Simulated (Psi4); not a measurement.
# H2NO (SMILES N[O]): ULC-VV10/pcseg-2 (density fitting), part 2 of 2

Psi4 1.11.

## (3) The singlet cation, same level

h2no.py

```python
import psi4

psi4.set_memory('1600 MB')
psi4.set_num_threads(1)
psi4.core.set_output_file('h2no.out', False)

m = psi4.geometry("""
1 1
N     -0.015110     0.041110    -0.107550
O      0.804330     0.357230     0.819800
H     -0.968410     0.390510    -0.050090
H      0.179190    -0.788850    -0.662160
symmetry c1
""")

psi4.set_options({
    'basis': 'pcseg-2',
    'reference': 'uks',
    'scf_type': 'mem_df',
})

E, wfn = psi4.energy("lc-vv10", return_wfn=True)
psi4.oeprop(wfn, "MULLIKEN_CHARGES", "WIBERG_LOWDIN_INDICES", "QUADRUPOLE", "ESP_AT_NUCLEI", title="LC-VV10")
print(f'lc-vv10 energy: {E:.10f} Eh')
```

Command:

```bash
$ python h2no.py
```

h2no.out:

```text
=> Loading Basis Set <=

    Name: PCSEG-2
    Role: ORBITAL
    Keyword: BASIS

         ---------------------------------------------------------
                                   SCF
                              UKS Reference
                        1 Threads,   1525 MiB Core
         ---------------------------------------------------------

  ==> Geometry <==

    Molecular point group: c1
    Full point group: C1

    Geometry (in Angstrom), charge = 1, multiplicity = 1:

       Center              X                  Y                   Z               Mass
    ------------   -----------------  -----------------  -----------------  -----------------
         N           -0.385521113564    -0.142813881813    -0.447679315593    14.003074004430
         O            0.433918886436     0.173306118187     0.479670684407    15.994914619570
         H           -1.338821113564     0.206586118187    -0.390219315593     1.007825032230
         H           -0.191221113564    -0.972773881813    -1.002289315593     1.007825032230

  Running in c1 symmetry.

  Rotational constants: A =     10.53689  B =      1.13918  C =      1.03390 [cm^-1]
  Rotational constants: A = 315887.99732  B =  34151.62521  C =  30995.61719 [MHz]
  Nuclear repulsion =   35.074734111223819

  Charge       = 1
  Multiplicity = 1
  Electrons    = 16
  Nalpha       = 8
  Nbeta        = 8

  ==> Algorithm <==

  SCF Algorithm Type is MEM_DF.
  DIIS enabled.
  MOM disabled.
  Fractional occupation disabled.
  Guess Type is SAD.
  Energy threshold   = 1.00e-06
  Density threshold  = 1.00e-06
  Integral threshold = 1.00e-12

  ==> Primary Basis <==

  Basis Set: PCSEG-2
    Blend: PCSEG-2
    Number of shells: 32
    Number of basis functions: 88
    Number of Cartesian functions: 100
    Spherical Harmonics?: true
    Max angular momentum: 3

  ==> DFT Potential <==

   => LibXC <=

    Version 7.1.2

   => Composite Functional: LC-VV10 <=

    LC-VV10 GGA Exchange-Correlation Functional

    Deriv               =              1
    GGA                 =           TRUE
    Meta                =          FALSE

    Exchange Hybrid     =          FALSE
    MP2 Hybrid          =          FALSE

   => Exchange Functionals <=

    1.0000   HJS screened exchange PBE version [omega = 0.4500]

   => Exact (HF) Exchange <=

    1.0000            HF,LR [omega = 0.4500]

   => Correlation Functionals <=

    1.0000   Perdew, Burke & Ernzerhof

   => LibXC Density Thresholds  <==

    XC_HYB_GGA_XC_LC_VV10:  1.00E-15

   => VV10 Non-Local Parameters <=

    VV10 B              =     6.3000E+00
    VV10 C              =     8.9000E-03

   => Molecular Quadrature <=

    Radial Scheme          =       TREUTLER
    Pruning Scheme         =           NONE
    Nuclear Scheme         =       TREUTLER

    Blocking Scheme        =         OCTREE
    BS radius alpha        =              1
    Pruning alpha          =              1
    Radial Points          =             75
    Spherical Points       =            302
    Total Points           =          87977
    Total Blocks           =            707
    Max Points             =            256
    Max Functions          =             88
    Weights Tolerance      =       1.00E-15

   => Loading Basis Set <=

    Name: (PCSEG-2 AUX)
    Role: JKFIT
    Keyword: DF_BASIS_SCF

  ==> Integral Setup <==

  DFHelper Memory: AOs need 0.035 GiB; user supplied 0.908 GiB.
  SCF_SUBTYPE=INCORE selected. In-core MEM_DF algorithm will be used.
  Using in-core AOs.

  ==> MemDFJK: Density-Fitted J/K Matrices <==

    J tasked:                   Yes
    K tasked:                    No
    wK tasked:                  Yes
    Omega:                4.500E-01
    Memory [MiB]:               929
    Algorithm:                 Core
    Schwarz Cutoff:           1E-12
    Mask sparsity (%):       0.0000
    Fitting Condition:        1E-10

   => Auxiliary Basis Set <=

  Basis Set: (PCSEG-2 AUX)
    Blend: DEF2-UNIVERSAL-JKFIT
    Number of shells: 62
    Number of basis functions: 190
    Number of Cartesian functions: 226
    Spherical Harmonics?: true
    Max angular momentum: 4

  Cached 100.0% of DFT collocation blocks in 0.210 [GiB].

  Minimum eigenvalue in the overlap matrix is 1.3536978996E-03.
  Reciprocal condition number of the overlap matrix is 2.1410923678E-04.
    Using symmetric orthogonalization.

  ==> Pre-Iterations <==

  SCF Guess: Superposition of Atomic Densities via on-the-fly atomic UHF (no occupation information).

   -------------------------
    Irrep   Nso     Nmo
   -------------------------
     A         88      88
   -------------------------
    Total      88      88
   -------------------------

  ==> Iterations <==

                           Total Energy        Delta E     RMS |[F,P]|

   @DF-UKS iter SAD:  -130.41939472816523   -1.30419e+02   0.00000e+00
   @DF-UKS iter   1:  -130.58700153578221   -1.67607e-01   3.24098e-03 ADIIS/DIIS
   @DF-UKS iter   2:  -130.59816571408558   -1.11642e-02   3.53225e-03 ADIIS/DIIS
   @DF-UKS iter   3:  -130.62824868681528   -3.00830e-02   9.58568e-04 ADIIS/DIIS
   @DF-UKS iter   4:  -130.63065776316688   -2.40908e-03   1.55391e-04 ADIIS/DIIS
   @DF-UKS iter   5:  -130.63073503491697   -7.72718e-05   3.08727e-05 DIIS
   @DF-UKS iter   6:  -130.63073916601920   -4.13110e-06   6.84950e-06 DIIS
   @DF-UKS iter   7:  -130.63073950676102   -3.40742e-07   3.18973e-06 DIIS
   @DF-UKS iter   8:  -130.63073955828128   -5.15203e-08   4.91421e-07 DIIS
  Energy and wave function converged.

  ==> Post-Iterations <==

   Electrons on quadrature grid:
      Nalpha   =    7.9999999187 ; deviation = -8.131e-08
      Nbeta    =    7.9999999187 ; deviation = -8.131e-08
      Ntotal   =   15.9999998374 ; deviation = -1.626e-07

   @Spin Contamination Metric:  -7.460698725E-14
   @S^2 Expected:                0.000000000E+00
   @S^2 Observed:               -7.460698725E-14
   @S   Expected:                0.000000000E+00
   @S   Observed:                0.000000000E+00

    Orbital Energies [Eh]
    ---------------------

    Alpha Occupied:

       1A    -19.448671     2A    -14.750717     3A     -1.647125
       4A     -1.302600     5A     -1.082107     6A     -0.993434
       7A     -0.925520     8A     -0.787675

    Alpha Virtual:

       9A     -0.377020    10A     -0.144017    11A     -0.088408
      12A     -0.060708    13A      0.065385    14A      0.084302
      15A      0.129107    16A      0.141220    17A      0.215267
      18A      0.221979    19A      0.229511    20A      0.255586
      21A      0.284426    22A      0.499252    23A      0.551771
      24A      0.708364    25A      0.824664    26A      0.827278
      27A      0.864897    28A      0.902668    29A      1.011035
      30A      1.115273    31A      1.137568    32A      1.269924
      33A      1.412176    34A      1.459686    35A      1.485974
      36A      1.527240    37A      1.592907    38A      1.648864
      39A      1.796224    40A      1.862484    41A      1.898885
      42A      2.159551    43A      2.228119    44A      2.322781
      45A      2.552990    46A      2.654849    47A      2.797834
      48A      3.087405    49A      3.141735    50A      3.330150
      51A      3.350492    52A      3.406426    53A      3.433867
      54A      3.625915    55A      3.726664    56A      3.748782
      57A      3.769525    58A      3.934033    59A      3.938457
      60A      4.047704    61A      4.117095    62A      4.126538
      63A      4.177140    64A      4.311068    65A      4.349318
      66A      4.358713    67A      4.463669    68A      4.528599
      69A      4.570084    70A      4.832223    71A      4.945911
      72A      5.062533    73A      5.180464    74A      5.299763
      75A      5.522993    76A      5.537997    77A      5.712753
      78A      5.785484    79A      5.792250    80A      5.793675
      81A      5.999573    82A      6.137867    83A      6.187379
      84A      6.202040    85A      6.415483    86A      6.560262
      87A      6.768574    88A      8.467944

    Beta Occupied:

       1A    -19.448671     2A    -14.750717     3A     -1.647125
       4A     -1.302600     5A     -1.082107     6A     -0.993434
       7A     -0.925520     8A     -0.787675

    Beta Virtual:

       9A     -0.377020    10A     -0.144017    11A     -0.088408
      12A     -0.060708    13A      0.065385    14A      0.084302
      15A      0.129107    16A      0.141220    17A      0.215267
      18A      0.221979    19A      0.229511    20A      0.255586
      21A      0.284426    22A      0.499252    23A      0.551771
      24A      0.708364    25A      0.824664    26A      0.827278
      27A      0.864897    28A      0.902668    29A      1.011035
      30A      1.115273    31A      1.137568    32A      1.269924
      33A      1.412176    34A      1.459686    35A      1.485974
      36A      1.527240    37A      1.592907    38A      1.648864
      39A      1.796224    40A      1.862484    41A      1.898885
      42A      2.159551    43A      2.228119    44A      2.322781
      45A      2.552990    46A      2.654849    47A      2.797834
      48A      3.087405    49A      3.141735    50A      3.330150
      51A      3.350492    52A      3.406426    53A      3.433867
      54A      3.625915    55A      3.726664    56A      3.748782
      57A      3.769525    58A      3.934033    59A      3.938457
      60A      4.047704    61A      4.117095    62A      4.126538
      63A      4.177140    64A      4.311068    65A      4.349318
      66A      4.358713    67A      4.463669    68A      4.528599
      69A      4.570084    70A      4.832223    71A      4.945911
      72A      5.062533    73A      5.180464    74A      5.299763
      75A      5.522993    76A      5.537997    77A      5.712753
      78A      5.785484    79A      5.792250    80A      5.793675
      81A      5.999573    82A      6.137867    83A      6.187379
      84A      6.202040    85A      6.415483    86A      6.560262
      87A      6.768574    88A      8.467944

    Final Occupation by Irrep:
              A
    DOCC [     8 ]
    SOCC [     0 ]
    NA   [     8 ]
    NB   [     8 ]

  @DF-UKS Final Energy:  -130.63073955828128

   => Energetics <=

    Nuclear Repulsion Energy =             35.0747341112238189
    One-Electron Energy =                -241.8582591077894222
    Two-Electron Energy =                  88.1641775807036510
    DFT Exchange-Correlation Energy =     -12.0742257089019223
    Empirical Dispersion Energy =           0.0000000000000000
    VV10 Nonlocal Energy =                  0.0628335664825890
    Total Energy =                       -130.6307395582812774

  UHF NO Occupations:
  HONO-2 :    6  A 2.0000000
  HONO-1 :    7  A 2.0000000
  HONO-0 :    8  A 2.0000000
  LUNO+0 :    9  A 0.0000000
  LUNO+1 :   10  A 0.0000000
  LUNO+2 :   11  A 0.0000000
  LUNO+3 :   12  A 0.0000000

Computation Completed

Properties will be evaluated at   0.000000,   0.000000,   0.000000 [a0]

Properties computed using the SCF density matrix

 Multipole Moments:

 ------------------------------------------------------------------------------------
     Multipole            Electronic (a.u.)      Nuclear  (a.u.)        Total (a.u.)
 ------------------------------------------------------------------------------------

 L = 1.  Multiply by 2.5417464519 to convert [e a0] to [Debye]
 Dipole X            :          0.3520729           -1.4311632           -1.0790903
 Dipole Y            :          0.1888656           -0.7170301           -0.5281646
 Dipole Z            :          0.2962096           -1.3018292           -1.0056196
 Magnitude           :                                                    1.5667369

 ------------------------------------------------------------------------------------

	total time  =         13 seconds =       0.22 minutes

Properties will be evaluated at   0.000000,   0.000000,   0.000000 [a0]

Properties computed using the LC-VV10 density matrix

 Electrostatic potentials at the nuclear coordinates:
 ---------------------------------------------
   Center     Electrostatic Potential (a.u.)
 ---------------------------------------------
    1  N           -17.865756441759
    2  O           -21.917251078386
    3  H            -0.632406438357
    4  H            -0.632403254977
 ---------------------------------------------

 Multipole Moments:

 ------------------------------------------------------------------------------------
     Multipole            Electronic (a.u.)      Nuclear  (a.u.)        Total (a.u.)
 ------------------------------------------------------------------------------------

 L = 1.  Multiply by 2.5417464519 to convert [e a0] to [Debye]
 Dipole X            :          0.3520729           -1.4311632           -1.0790903
 Dipole Y            :          0.1888656           -0.7170301           -0.5281646
 Dipole Z            :          0.2962096           -1.3018292           -1.0056196
 Magnitude           :                                                    1.5667369

 L = 2.  Multiply by 1.3450342976 to convert [e a0^2] to [Debye ang]
 Quadrupole XX       :        -20.4372079           15.6258298           -4.8113781
 Quadrupole XY       :         -3.1473751            3.2012589            0.0538838
 Quadrupole XZ       :        -11.7202275           12.8105769            1.0903493
 Quadrupole YY       :        -10.8778634            4.8995637           -5.9782997
 Quadrupole YZ       :         -6.0445574            7.1670187            1.1224613
 Quadrupole ZZ       :        -21.2808283           15.7142711           -5.5665572
 Traceless XX        :         -2.9052414            3.5459416            0.6407002
 Traceless YY        :          6.6541031           -7.1803245           -0.5262214
 Traceless ZZ        :         -3.7488618            3.6343829           -0.1144788

 ------------------------------------------------------------------------------------
  Mulliken Charges: (a.u.)
   Center  Symbol    Alpha    Beta     Spin     Total
       1     N     3.34176  3.34176  0.00000  0.31649
       2     O     3.95486  3.95486 -0.00000  0.09028
       3     H     0.35169  0.35169  0.00000  0.29662
       4     H     0.35169  0.35169 -0.00000  0.29662

   Total alpha =  8.00000, Total beta =  8.00000, Total charge =  1.00000

  Wiberg Bond Indices using Orthogonal Lowdin Orbitals:

  Total Bond Index:
  Irrep: 1 Size: 4 x 4

                 1                   2                   3                   4

    1     0.00000000000000     2.46069516586583     0.99307854829775     0.99307183167833
    2     2.46069516586583     0.00000000000000     0.15366811148427     0.15366350237740
    3     0.99307854829775     0.15366811148427     0.00000000000000     0.07884487253008
    4     0.99307183167833     0.15366350237740     0.07884487253008     0.00000000000000

  Alpha Contribution:
  Irrep: 1 Size: 4 x 4

                 1                   2                   3                   4

    1     0.00000000000000     1.23034758293291     0.49653927414887     0.49653591583916
    2     1.23034758293291     0.00000000000000     0.07683405574214     0.07683175118870
    3     0.49653927414887     0.07683405574214     0.00000000000000     0.03942243626504
    4     0.49653591583916     0.07683175118870     0.03942243626504     0.00000000000000

  Beta Contribution:
  Irrep: 1 Size: 4 x 4

                 1                   2                   3                   4

    1     0.00000000000000     1.23034758293292     0.49653927414887     0.49653591583916
    2     1.23034758293292     0.00000000000000     0.07683405574214     0.07683175118870
    3     0.49653927414887     0.07683405574214     0.00000000000000     0.03942243626504
    4     0.49653591583916     0.07683175118870     0.03942243626504     0.00000000000000

  Atomic Valences:

 #  #
 Irrep: 1
      1:    4.446845545841905
      2:    2.768026779727503
      3:    1.225591532312095
      4:    1.225580206585800
```

Standard output:

```text
lc-vv10 energy: -130.6307395583 Eh
```

It took 14 s on 1 thread of AMD EPYC 9R45 (Zen 5), shared host; peak memory 0.46 GiB.

Atomic charges (e):

```tsv
atom	Mulliken
N1	+0.316
O2	+0.090
H3	+0.297
H4	+0.297
```

## (4) Results

What follows sums up all 2 parts.

Level: ULC-VV10/pcseg-2 (density fitting).

| quantity | value |
| --- | --- |
| doublet H2NO: total energy | -131.00047 Eh |
| doublet H2NO: dipole moment | 3.19 D |
| doublet H2NO: HOMO energy (highest over α and β) | -9.88 eV |
| doublet H2NO: LUMO energy (lowest over α and β) | 1.24 eV |
| doublet H2NO: ⟨S²⟩ | 0.754 |
| singlet cation: total energy | -130.63074 Eh |
| singlet cation: HOMO energy | -21.43 eV |
| singlet cation: LUMO energy | -10.26 eV |
| singlet cation: HOMO–LUMO gap | 11.17 eV |
| vertical ionisation energy (to the singlet cation) | 10.061 eV |

The vertical ionisation energy comes to 10.06 eV (232 kcal/mol). Only the singlet of the ionised species was computed; a triplet could lie lower. Mulliken charges (doublet H2NO) run from -0.33 on O2 to +0.17 on H4. Mulliken charges (singlet cation) run from +0.09 on O2 to +0.32 on N1.
